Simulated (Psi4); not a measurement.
# CH3Al (SMILES C[Al]) at wB97M-V/cc-pVTZ

Aim: the vertical ionisation energy of CH3Al at wB97M-V/cc-pVTZ, from 2 runs. 

Program for the calculation: Psi4 1.11.

2 further runs of the same task are left out: 2 that didn't finish.

## 1. The system as given

CH3Al has 5 atoms, charge 0, and is taken as a singlet. SMILES: `C[Al]`. The shape is that of a PBE0-D4/def2-TZVP optimisation.

Bond lengths: C1–Al2 1.988 Å, C1–H3 1.098 Å, C1–H4 1.098 Å, C1–H5 1.098 Å. Angles: Al2–C1–H3 111.8°, Al2–C1–H4 111.8°, Al2–C1–H5 111.8°, H3–C1–H4 107.1°, H3–C1–H5 107.1°, H4–C1–H5 107.1°.

## 2. A single-point energy at wB97M-V/cc-pVTZ

The input, input.json:

```json
{
 "schema_name": "qcschema_input",
 "schema_version": 1,
 "molecule": {
  "schema_name": "qcschema_molecule",
  "schema_version": 2,
  "symbols": ["C", "Al", "H", "H", "H"],
  "geometry": [-0.24796986, -0.10867815, 0.10204521, 2.97195338, 1.30247483, -1.22308744, -0.43603541, -2.13059062, -0.32459826, -0.38758283, 0.09427844, 2.16235691, -1.90036528, 0.8425155, -0.71671643],
  "molecular_charge": 0,
  "molecular_multiplicity": 1,
  "fix_symmetry": "c1"
 },
 "driver": "energy",
 "model": {
  "method": "wb97m-v",
  "basis": "cc-pVTZ"
 },
 "keywords": {
  "puream": true,
  "e_convergence": 1e-09,
  "d_convergence": 1e-08,
  "scf_type": "pk",
  "dft_radial_points": 99,
  "dft_spherical_points": 590
 }
}
```

Started as:

```bash
$ psi4 --qcschema input.json -n 1 --memory 2200MB
```

stdout:

```text
[...]
  Running in c1 symmetry.
[...]
  Nuclear repulsion =   38.261471716125293
[...]
  Multiplicity = 1
[...]
  Nalpha       = 11
  Nbeta        = 11
[...]
    Number of basis functions: 106
[...]
   @RKS iter   1:  -282.09301566641591   -5.20533e-01   5.96307e-03 ADIIS/DIIS
[...]
   @RKS iter  10:  -282.28771658640210   -2.04068e-11   5.52927e-09 DIIS
[...]
    Orbital Energies [Eh]
    ---------------------
    Doubly Occupied:
       1A    -56.313911     2A    -10.296558     3A     -4.280754
       4A     -2.795750     5A     -2.795750     6A     -2.788427
       7A     -0.784434     8A     -0.482622     9A     -0.482621
      10A     -0.439755    11A     -0.274719
[...]
  @RKS Final Energy:  -282.28771658640210
   => Energetics <=
    Nuclear Repulsion Energy =             38.2614717161252926
    One-Electron Energy =                -465.9975421567140756
    Two-Electron Energy =                 163.9783160555043366
    DFT Exchange-Correlation Energy =     -18.6216114227448024
    Empirical Dispersion Energy =           0.0000000000000000
    VV10 Nonlocal Energy =                  0.0916492214271779
    Total Energy =                       -282.2877165864020981
[...]
 Multipole Moments:
 ------------------------------------------------------------------------------------
     Multipole            Electronic (a.u.)      Nuclear  (a.u.)        Total (a.u.)
 ------------------------------------------------------------------------------------
 L = 1.  Multiply by 2.5417464519 to convert [e a0] to [Debye]
 Dipole X            :          4.4086226           -4.5782441           -0.1696215
 Dipole Y            :          1.9320977           -2.0064375           -0.0743398
 Dipole Z            :         -1.8143447            1.8841495            0.0698048
 Magnitude           :                                                    0.1979155
[...]
```

The result, in JSON:

```text
{
 "driver": "energy",
 "model": {
  "method": "wb97m-v",
  "basis": "cc-pVTZ"
 },
 "success": true,
 "return_result": -282.2877165864021,
 "properties": {
  "calcinfo_nbasis": 106,
  "calcinfo_nmo": 106,
  "calcinfo_nalpha": 11,
  "calcinfo_nbeta": 11,
  "calcinfo_natom": 5,
  "nuclear_repulsion_energy": 38.26147171612529,
  "return_energy": -282.2877165864021,
  "scf_one_electron_energy": -465.9975421567141,
  "scf_two_electron_energy": 163.97831605550434,
  "scf_vv10_energy": 0.09164922142717785,
  "scf_xc_energy": -18.621611422744802,
  "scf_dipole_moment": [-0.16962145296331865, -0.07433984069168731, 0.06980477442283761],
  "scf_total_energy": -282.2877165864021,
  "scf_iterations": 10
 }
}
```

Run time: 1.9 min. Hardware: 1 thread of Intel Xeon Platinum 8259CL at 2.50GHz (Skylake/Cascade Lake), shared host; peak memory 1.3 GiB.

## 3. The doublet cation, same level

The input, job.dat:

```
memory 2.2 GB

molecule system {
  1 2
  C
  Al 1 1.988132
  H 1 1.09803 2 111.78686
  H 1 1.098035 3 107.05989 2 -122.7344
  H 1 1.098033 3 107.06034 4 -114.53073
  symmetry c1
}

set {
  basis cc-pVTZ
  reference uks
  puream true
  e_convergence 1e-09
  d_convergence 1e-08
  scf_type pk
  dft_radial_points 99
  dft_spherical_points 590
  maxiter 100
}

energy("wb97m-v")
```

Started as:

```bash
$ psi4 -i job.dat -o job.out -n 1
```

job.out:

```text
[...]
  Running in c1 symmetry.
[...]
  Nuclear repulsion =   38.261471409279508
[...]
  Multiplicity = 2
[...]
  Nalpha       = 11
  Nbeta        = 10
[...]
    Number of basis functions: 106
[...]
   @UKS iter   1:  -281.80651333114611   -2.34031e-01   5.48054e-03 DIIS/ADIIS
[...]
   @UKS iter  11:  -282.00269413944056   -4.78053e-11   9.77404e-09 DIIS
[...]
   @S^2 Observed:                7.561871035E-01
[...]
    Orbital Energies [Eh]
    ---------------------
    Alpha Occupied:
       1A    -56.623583     2A    -10.556491     3A     -4.585757
       4A     -3.099562     5A     -3.099562     6A     -3.096591
       7A     -1.024828     8A     -0.713119     9A     -0.713117
      10A     -0.703772    11A     -0.550542
    Alpha Virtual:
      12A     -0.211509    13A     -0.211509    14A     -0.112075
      15A     -0.035774    16A     -0.019465    17A     -0.019465
      18A      0.013739    19A      0.021997    20A      0.021998
      21A      0.040658    22A      0.040659    23A      0.068248
      24A      0.075906    25A      0.075906    26A      0.205829
[...]
  @UKS Final Energy:  -282.00269413944056
   => Energetics <=
    Nuclear Repulsion Energy =             38.2614714092795083
    One-Electron Energy =                -460.0743738921732984
    Two-Electron Energy =                 158.2281348381777946
    DFT Exchange-Correlation Energy =     -18.5066488024957607
    Empirical Dispersion Energy =           0.0000000000000000
    VV10 Nonlocal Energy =                  0.0887223077711926
    Total Energy =                       -282.0026941394405071
[...]
 Multipole Moments:
 ------------------------------------------------------------------------------------
     Multipole            Electronic (a.u.)      Nuclear  (a.u.)        Total (a.u.)
 ------------------------------------------------------------------------------------
 L = 1.  Multiply by 2.5417464519 to convert [e a0] to [Debye]
 Dipole X            :         -0.0000069            0.0000075            0.0000006
 Dipole Y            :          0.0000096           -0.0000115           -0.0000019
 Dipole Z            :          5.9912823           -5.3419220            0.6493603
 Magnitude           :                                                    0.6493603
[...]
```

Run time: 2.3 min. Hardware: 1 thread of Intel Xeon Platinum 8259CL at 2.50GHz (Skylake/Cascade Lake), shared host; peak memory 1.3 GiB.

## 4. What came out

At wB97M-V/cc-pVTZ:

| quantity | value |
| --- | --- |
| singlet CH3Al: total energy | -282.28772 Eh |
| singlet CH3Al: dipole moment | 0.50 D |
| singlet CH3Al: HOMO energy | -7.48 eV |
| singlet CH3Al: LUMO energy | 0.38 eV |
| singlet CH3Al: HOMO–LUMO gap | 7.86 eV |
| doublet cation: total energy | -282.00269 Eh |
| doublet cation: HOMO energy (highest over α and β) | -14.98 eV |
| doublet cation: LUMO energy (lowest over α and β) | -8.06 eV |
| doublet cation: ⟨S²⟩ | 0.756 |
| vertical ionisation energy (to the doublet cation) | 7.756 eV |

Removing an electron at fixed nuclei costs 7.76 eV (179 kcal/mol). The negative HOMO energy of the first species, 7.48 eV, lies 0.28 eV below that difference.
